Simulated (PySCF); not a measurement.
# FCI/STO-6G run of NO+ (nitrosonium)

Aim: the energy change on altering one bond length of NO+ (nitrosonium) at FCI/STO-6G, from 2 runs. The job is set up through a Python script.

Program for the calculation: PySCF 2.14.0.

26 further runs of the same task are left out: 13 that didn't finish, 13 set aside as unsound or not needed.

**1. The structure to begin with**

The species is NO+ (2 atoms), meant as a singlet with charge +1. SMILES: `N#[O+]`. Geometry: the measured bond length.

Bond lengths: N1–O2 1.063 Å.

**2. The energy at FCI/STO-6G**

calc.py reads:

```python
# nitrosyl
from pyscf import gto, scf, mcscf
from pyscf import fci

system = gto.Mole()
system.atom = '''
N    0.000000   0.000000   0.000000
O    0.000000   0.000000   1.063220
'''
system.charge = 1
system.basis = 'sto-6g'
system.max_memory = 1860
system.verbose = 3
system.build()

myscf = scf.RHF(system)
myscf.conv_tol = 1e-10
myscf.kernel()
if not myscf.converged:
    myscf = myscf.newton().run(myscf.mo_coeff, myscf.mo_occ)

cas = mcscf.CASCI(myscf, myscf.mo_coeff.shape[-1] - 2, (system.nelec[0] - 2, system.nelec[1] - 2))  # full CI above the frozen core
cas.fcisolver = fci.direct_spin0.FCI(system)  # even spin states alone
cas.kernel()
print('<S^2> = %.4f' % cas.fcisolver.spin_square(cas.ci, cas.ncas, cas.nelecas)[0])
e_tot = cas.e_tot
print('E(%s) = %.9f' % ('FCI', e_tot))
```

Command:

```
$ OMP_NUM_THREADS=1 python calc.py
```

The log of the run:

```text
converged SCF energy = -128.40771956837
CASCI E = -128.579866635448  E(CI) = -39.7291460187076  S^2 = 0.0000000
<S^2> = 0.0000
E(FCI) = -128.579866635
```

Wall time 0.87 s (1 thread of Arm Neoverse V1, shared host); peak memory 0.12 GiB.

**3. The distorted shape at the same level**

start.xyz reads:

```xyz
2
NO
N      0.000000     0.000000    -0.212680
O      0.000000     0.000000     1.063220
```

job.py reads:

```python
from pyscf import gto, scf, mcscf
from pyscf import fci

mol = gto.Mole()
mol.atom = 'start.xyz'
mol.spin = 0
mol.verbose = 4
mol.basis = 'sto-6g'
mol.charge = 1
mol.max_memory = 1860
mol.build()

mf = scf.RHF(mol)
mf.conv_tol = 1e-10
mf.kernel()
if not mf.converged:
    mf = mf.newton().run(mf.mo_coeff, mf.mo_occ)

cas = mcscf.CASCI(mf, mf.mo_coeff.shape[-1] - 2, (mol.nelec[0] - 2, mol.nelec[1] - 2))  # full CI above the frozen core
cas.fcisolver = fci.direct_spin0.FCI(mol)  # even spin states alone
cas.kernel()
print('<S^2> = %.4f' % cas.fcisolver.spin_square(cas.ci, cas.ncas, cas.nelecas)[0])
energy = cas.e_tot
print(f'total energy: {energy:.8f} hartree')
```

Command:

```
$ OMP_NUM_THREADS=1 python job.py
```

The log of the run:

```text
PySCF version 2.14.0

[INPUT] num. atoms = 2
[INPUT] num. electrons = 14
[INPUT] charge = 1
[INPUT] spin (= nelec alpha-beta = 2S) = 0
[INPUT] symmetry False subgroup None
[INPUT] Mole.unit = angstrom
[INPUT] Symbol           X                Y                Z      unit          X                Y                Z       unit  Magmom
[INPUT]  1 N      0.000000000000   0.000000000000  -0.212680000000 AA    0.000000000000   0.000000000000  -0.401906952172 Bohr   0.0
[INPUT]  2 O      0.000000000000   0.000000000000   1.063220000000 AA    0.000000000000   0.000000000000   2.009194610160 Bohr   0.0

nuclear repulsion = 23.2258984336704
number of shells = 6
number of NR pGTOs = 60
number of NR cGTOs = 10
basis = sto-6g
ecp = {}

******** <class 'pyscf.scf.hf.RHF'> ********
method = RHF
initial guess = minao
damping factor = 0
level_shift factor = 0
DIIS = <class 'pyscf.scf.diis.CDIIS'>
diis_start_cycle = 1
diis_space = 8
diis_damp = 0
SCF conv_tol = 1e-10
SCF conv_tol_grad = None
SCF max_cycles = 50
direct_scf = True
direct_scf_tol = 1e-13
Set gradient conv threshold to 1e-05
Initial guess from minao.
init E= -128.510686793141
  HOMO = -0.424138754500044  LUMO = -0.0125064784244011  gap/eV = 11.20108
cycle= 1 E= -128.28911680359  delta_E= 0.222  |g|= 0.584  |ddm|= 2.19
  HOMO = -0.976724216233125  LUMO = -0.368873002522171  gap/eV = 16.54047
cycle= 2 E= -128.121551165575  delta_E= 0.168  |g|= 1.06  |ddm|= 1.29
  HOMO = -1.01467551917676  LUMO = -0.368644241248469  gap/eV = 17.57941
cycle= 3 E= -128.381671145707  delta_E= -0.26  |g|= 0.0236  |ddm|= 0.771
  HOMO = -1.0229075638204  LUMO = -0.359188410565135  gap/eV = 18.06072
cycle= 4 E= -128.38182706221  delta_E= -0.000156  |g|= 0.00506  |ddm|= 0.0302
  HOMO = -1.02075004624064  LUMO = -0.360245817227259  gap/eV = 17.97324
cycle= 5 E= -128.381834103488  delta_E= -7.04e-06  |g|= 0.00165  |ddm|= 0.00576
  HOMO = -1.0207216703301  LUMO = -0.36021720682364  gap/eV = 17.97324
cycle= 6 E= -128.381835463443  delta_E= -1.36e-06  |g|= 0.000195  |ddm|= 0.00397
  HOMO = -1.02061519429538  LUMO = -0.360317792269818  gap/eV = 17.96761
cycle= 7 E= -128.381835492974  delta_E= -2.95e-08  |g|= 1.09e-05  |ddm|= 0.000782
  HOMO = -1.02062830879875  LUMO = -0.360306390207278  gap/eV = 17.96827
cycle= 8 E= -128.381835493068  delta_E= -9.36e-11  |g|= 4.79e-06  |ddm|= 3.48e-05
  HOMO = -1.02062951146291  LUMO = -0.360305810134803  gap/eV = 17.96832
Extra cycle  E= -128.381835493061  delta_E= 6.51e-12  |g|= 6.86e-06  |ddm|= 8.92e-06
converged SCF energy = -128.381835493061

******** <class 'pyscf.mcscf.casci.CASCI'> ********
CAS (5e+5e, 8o), ncore = 2, nvir = 0
natorb = False
canonicalization = True
sorting_mo_energy = False
******** <class 'pyscf.fci.direct_spin0.FCISolver'> ********
max. cycles = 100
conv_tol = 1e-10
davidson only = False
linear dependence = 1e-14
level shift = 0.001
max iter space = 12
nroots = 1
pspace_size = 400
spin = None
Density matrix diagonal elements [1.98939182 1.98135683 1.95197125 1.86115809 1.86115809 0.15024881
 0.15024881 0.0544663 ]
CASCI converged
CASCI E = -128.634471671481  E(CI) = -37.2959794567966  S^2 = 0.0000000
<S^2> = 0.0000
total energy: -128.63447167 hartree
```

It took 0.95 s on 1 thread of Arm Neoverse V1, shared host; peak memory 0.12 GiB.

**4. Summary of results**

Level: FCI/STO-6G, 2 core orbitals frozen.

| quantity | value |
| --- | --- |
| first shape: total energy | -128.57987 Eh |
| first shape: HOMO energy (Hartree–Fock orbitals) | -30.71 eV |
| first shape: LUMO energy (Hartree–Fock orbitals) | -8.29 eV |
| first shape: HOMO–LUMO gap (Hartree–Fock orbitals) | 22.42 eV |
| first shape: correlation energy (2 core orbitals frozen) | -172.1 mEh |
| distorted shape: total energy | -128.63447 Eh |
| distorted shape: HOMO energy (Hartree–Fock orbitals) | -27.77 eV |
| distorted shape: LUMO energy (Hartree–Fock orbitals) | -9.80 eV |
| distorted shape: HOMO–LUMO gap (Hartree–Fock orbitals) | 17.97 eV |
| distorted shape: correlation energy (2 core orbitals frozen) | -252.6 mEh |
| energy change with the N1–O2 bond stretched from 1.063 to 1.276 Å | -1.486 eV |

What this shows: With the N1–O2 bond stretched from 1.063 to 1.276 Å the energy falls by 1.49 eV (143 kJ/mol). The first shape isn't relaxed at this level, so the change isn't measured from a minimum. The minimal basis adds a large error of its own.
